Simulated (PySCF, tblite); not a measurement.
# C2H6NO+, an ion with solvent molecules as drawn: NMR shifts, interaction energy, spin-spin couplings and electronic excitations, part 3 of 3

tblite 0.8.0 and PySCF 2.14.0. Atoms count from 0, parts from 1. The steps go on from the part before.

### Step 8. Ultraviolet spectrum: CAM-B3LYP/def2-SVPD

Job settings and geometry (Å):

```
{"job": {"kind": "uv", "xc": "CAM-B3LYP", "basis": "def2-SVPD", "nstates": 6, "ntriplets": 2}, "charge": 1, "multiplicity": 1, "parts": [{"atoms": "0-3", "charge": 1, "multiplicity": 1}, {"atoms": "4-9", "charge": 0, "multiplicity": 1}]}
O     -0.023635     0.172604     0.097818
H      0.067269    -0.533417    -1.077497
H     -0.833848     0.548020     0.460047
H      0.717320     0.393075     0.673246
C      0.281383    -2.397451    -4.273108
C      0.198839    -1.679747    -3.031203
N      0.137175    -1.108651    -2.038761
H     -0.686892    -2.875920    -4.482677
H      0.529722    -1.695483    -5.083066
H      1.064455    -3.166511    -4.196927
```

Level: TDDFT CAM-B3LYP/def2-SVPD, vertical, gas phase, core orbitals frozen in the response.

Log:

```text
coarse grid: 8040 points
cycle   1  E = -209.1919958974  dE =  6.071e-01  |g| = 5.488e-01  |ddm| = 4.618e+00
cycle   2  E = -209.1620632078  dE =  2.993e-02  |g| = 6.964e-01  |ddm| = 1.127e+00
cycle   3  E = -209.2517313736  dE = -8.967e-02  |g| = 1.010e-01  |ddm| = 6.873e-01
cycle   4  E = -209.2532845776  dE = -1.553e-03  |g| = 5.575e-02  |ddm| = 1.591e-01
cycle   5  E = -209.2538772767  dE = -5.927e-04  |g| = 5.924e-03  |ddm| = 5.533e-02
cycle   6  E = -209.2538850283  dE = -7.752e-06  |g| = 1.620e-03  |ddm| = 1.386e-02
final grid: 76848 points
cycle   7  E = -209.2931077508  dE = -2.179e-05  |g| = 3.001e-03  |ddm| = 7.178e-02
cycle   8  E = -209.2931073666  dE =  3.842e-07  |g| = 3.515e-03  |ddm| = 7.715e-03
cycle   9  E = -209.2931097495  dE = -2.383e-06  |g| = 7.738e-04  |ddm| = 3.487e-03
cycle  10  E = -209.2931098672  dE = -1.178e-07  |g| = 1.979e-04  |ddm| = 1.163e-03
cycle  11  E = -209.2931098740  dE = -6.752e-09  |g| = 8.480e-05  |ddm| = 2.727e-04
cycle  12  E = -209.2931098755  dE = -1.490e-09  |g| = 7.406e-06  |ddm| = 1.001e-04
cycle  13  E = -209.2931098755  dE = -1.830e-11  |g| = 3.002e-06  |ddm| = 1.445e-05
converged SCF energy = -209.2931098755

Static polarisability (au): isotropic 36.567, principal 26.912 28.075 54.715

Singlet excitations
state   eV       nm        f      main configurations
  1   7.9662    155.6   0.00003   H-2->L 0.48, H-1->L+1 0.35, H->L 0.10
  2   8.2858    149.6   0.00238   H-1->L 0.47, H-2->L+1 0.38, H->L+1 0.09
  3   8.2900    149.6   0.00200   H-1->L+1 0.58, H-2->L 0.28
  4   9.3194    133.0   0.03906   H->L+2 0.77, H->L+3 0.17
  5   9.7000    127.8   0.00004   H->L 0.81, H-2->L 0.17
  6   9.8298    126.1   0.05422   H->L+1 0.89, H-2->L+1 0.09

Triplet excitations (Tamm-Dancoff, eV): 6.6612 7.2350

== part 1 alone, relaxed ==
coarse grid: 2952 points
cycle   1  E = -76.5903669026  dE =  3.571e-01  |g| = 2.779e-01  |ddm| = 1.574e+00
cycle   2  E = -76.6023529578  dE = -1.199e-02  |g| = 1.738e-01  |ddm| = 3.022e-01
cycle   3  E = -76.6069024014  dE = -4.549e-03  |g| = 5.773e-02  |ddm| = 1.163e-01
cycle   4  E = -76.6074571111  dE = -5.547e-04  |g| = 4.268e-03  |ddm| = 3.250e-02
cycle   5  E = -76.6074607479  dE = -3.637e-06  |g| = 3.950e-04  |ddm| = 2.781e-03
final grid: 27328 points
cycle   6  E = -76.6219588485  dE = -1.023e-05  |g| = 2.147e-03  |ddm| = 7.766e-03
cycle   7  E = -76.6219588148  dE =  3.373e-08  |g| = 2.299e-03  |ddm| = 2.353e-03
cycle   8  E = -76.6219596912  dE = -8.764e-07  |g| = 6.499e-05  |ddm| = 1.199e-03
cycle   9  E = -76.6219596930  dE = -1.730e-09  |g| = 1.125e-05  |ddm| = 8.591e-05
cycle  10  E = -76.6219596930  dE = -4.340e-11  |g| = 2.112e-06  |ddm| = 1.263e-05
converged SCF energy = -76.6219596930

Static polarisability (au): isotropic 6.476, principal 5.550 6.939 6.940

Singlet excitations
state   eV       nm        f      main configurations
  1  11.4473    108.3   0.03958   H->L 0.99
  2  13.6939     90.5   0.01065   H->L+1 0.95
  3  13.6941     90.5   0.01065   H->L+2 0.95
  4  16.3165     76.0   0.00069   H->L+4 0.94
  5  16.3165     76.0   0.00069   H->L+5 0.94
  6  16.3287     75.9   0.00009   H->L+3 0.94

Triplet excitations (Tamm-Dancoff, eV): 10.6561 13.0870

== part 2 alone, relaxed ==
coarse grid: 5096 points
cycle   1  E = -132.5127146951  dE =  2.360e-01  |g| = 4.437e-01  |ddm| = 3.117e+00
cycle   2  E = -132.4127219353  dE =  9.999e-02  |g| = 8.417e-01  |ddm| = 1.265e+00
cycle   3  E = -132.5658460280  dE = -1.531e-01  |g| = 3.493e-02  |ddm| = 8.089e-01
cycle   4  E = -132.5661066572  dE = -2.606e-04  |g| = 1.531e-02  |ddm| = 9.615e-02
cycle   5  E = -132.5661678765  dE = -6.122e-05  |g| = 2.356e-03  |ddm| = 2.528e-02
cycle   6  E = -132.5661693707  dE = -1.494e-06  |g| = 8.410e-04  |ddm| = 6.445e-03
final grid: 49528 points
cycle   7  E = -132.5890577677  dE = -1.108e-05  |g| = 2.408e-03  |ddm| = 3.334e-02
cycle   8  E = -132.5890576945  dE =  7.320e-08  |g| = 2.566e-03  |ddm| = 7.854e-03
cycle   9  E = -132.5890591094  dE = -1.415e-06  |g| = 7.551e-04  |ddm| = 3.112e-03
cycle  10  E = -132.5890592276  dE = -1.182e-07  |g| = 1.117e-04  |ddm| = 7.446e-04
cycle  11  E = -132.5890592301  dE = -2.501e-09  |g| = 1.580e-05  |ddm| = 2.141e-04
cycle  12  E = -132.5890592301  dE = -6.500e-11  |g| = 3.225e-06  |ddm| = 2.807e-05
converged SCF energy = -132.5890592301

Static polarisability (au): isotropic 28.860, principal 23.802 23.802 38.977

Singlet excitations
state   eV       nm        f      main configurations
  1   7.7179    160.6   0.00000   H->L+2 0.45, H-1->L+1 0.45
  2   8.0718    153.6   0.00153   H->L+1 0.27, H-1->L+2 0.27, H-1->L+1 0.20
  3   8.0718    153.6   0.00153   H->L+2 0.27, H-1->L+1 0.27, H->L+1 0.20
  4   8.7409    141.8   0.00252   H-1->L 0.81, H->L 0.12
  5   8.7409    141.8   0.00252   H->L 0.81, H-1->L 0.12
  6   9.5071    130.4   0.01770   H-2->L+1 0.91

Triplet excitations (Tamm-Dancoff, eV): 6.3340 6.9259
```

Wall time 14 s (1 thread of Arm Neoverse V1, shared host); peak memory 0.6 GiB.

Frontier orbitals and where they lie:

```tsv
orbital	eV	atoms
HOMO−3	-18.85	O0 58 %, N6 16 %, H1 10 %
HOMO−2	-17.42	N6 35 %, C5 20 %, C4 19 %
HOMO−1	-17.37	N6 39 %, C5 22 %, C4 20 %
HOMO	-16.76	O0 79 %, H2 5 %, H3 5 %
LUMO	-4.26	C5 38 %, N6 36 %, C4 12 %
LUMO+1	-4.20	C5 38 %, N6 36 %, C4 12 %
LUMO+2	-3.33	O0 41 %, C5 14 %, H2 13 %
```

With each of the 6 states as a Gaussian band of 0.4 eV half-width at 1/e, the curve within the window shown has maxima at 149 nm (ε 180), 127 nm (ε 2,600) L/(mol cm). Beyond the last state computed it falls off for lack of states. The curve at chosen wavelengths:

nm, ε (L/mol/cm) and a bar:
```
      122       1277 ###############
      124       2068 ########################
      126       2544 #############################
      127       2615 ##############################
      129       2525 #############################
      131       2287 ##########################
      133       1942 ######################
      135       1473 #################
      136       1214 ##############
      138        731 ########
      140        389 ####
      142        212 ##
      144        157 ##
      145        155 ##
      147        171 ##
      149        180 ##
      151        168 ##
      153        138 ##
      154        118 #
      156         80 #
      158         48 #
      160         26 
      162         13 
      163          9 
      165          4 
      167          2
```

Ground-state properties from the same run:

```tsv
property	computed
polarisability (Å³)	5.42
HOMO–LUMO gap (eV)	12.50
−ε(HOMO) (eV)	16.76
```

### Step 9. Comparing the runs

Energies in kcal/mol, with wall time:

```tsv
run	counterpoise	BSSE	electrostatic	Pauli	orbital	dispersion	time
wB97M-D3(BJ)/def2-TZVPD	-89.49	0.26	-43.62	64.13	-109.4	-0.83	57 s
PBE0-D3(BJ)/def2-TZVPD	-92.90	0.28	-44.70	62.37	-110.3	-0.55	25 s
```

### Step 10. Summary of results

This closing draws on all 3 parts.

| quantity | value |
| --- | --- |
| binding energy (GFN2-xTB) | -47.05 kcal/mol (rough: tight binding is poor for bare ions) |
| rotational constants (main isotopes) | 111.96, 2.08, 2.07 GHz |
| shieldings of C, H (PBE0/pcSseg-2) | C5 64.9, C4 185.3, H1 14.4, H3 27.6, H2 27.6, H9 28.5, H8 28.5, H7 28.5 ppm and more |
| interaction energy, counterpoise (wB97M-D3(BJ)/def2-TZVPD) | -89.49 kcal/mol |
| superposition error | 0.26 kcal/mol |
| binding energy (with deformation) | -46.03 kcal/mol |
| largest coupling of the table (B3LYP/pcJ-1) | $^{1}J$(C,H) C4–H8, 150.8 Hz |
| lowest singlet (CAM-B3LYP/def2-SVPD) | 7.97 eV (156 nm), f = 0.000 |
| brightest single state of those computed | state 6, 9.83 eV, f = 0.054 |
| lowest triplet | 6.66 eV |
| range of the interaction energy over the runs of this table | -92.90 to -89.49 kcal/mol |

**Reading.** Bonds broke on relaxing, so the results belong to the rearranged structure. New bonds formed on relaxing, so the results belong to the rearranged structure. At its xTB geometry the search ends with the contact H1···N6 (bond, 1.09 Å); 6 starts can't prove it the lowest minimum. A later relaxation moves these distances. The start of the PBE0/def2-SVPD relaxation was shaken at random by about 0.01 Å, so part of the energy gained, and of the first lengths quoted, undoes that. The optimisation took 11 steps and gained 0.117 eV; among the close pairs (by a distance rule), O0–H2 changed most, from 1.005 to 0.964 Å. No frequency check was run at this level, so the end point may be a saddle. At this geometry H1 has moved to N6 of another part (1.12 Å), so this energy is mostly that of cutting a chemical bond between strained fragments, not an intermolecular interaction. The parts are strongly deformed in the cluster, so the interaction energy holds bonds cut by the partition and is not to be read as the attraction of intact molecules. The first singlet state (HOMO−2→LUMO 0.48, HOMO−1→LUMO+1 0.35) lies at 7.97 eV and is dark; of the 6 states computed, the strongest absorption comes from state 6 at 9.83 eV (the last computed, so partners may be missing). The lowest triplet lies 1.30 eV below the lowest singlet (triplets in Tamm-Dancoff, singlets in full TDDFT). The interaction energy runs from -92.90 (PBE0-D3(BJ)/def2-TZVPD) to -89.49 kcal/mol (wB97M-D3(BJ)/def2-TZVPD).
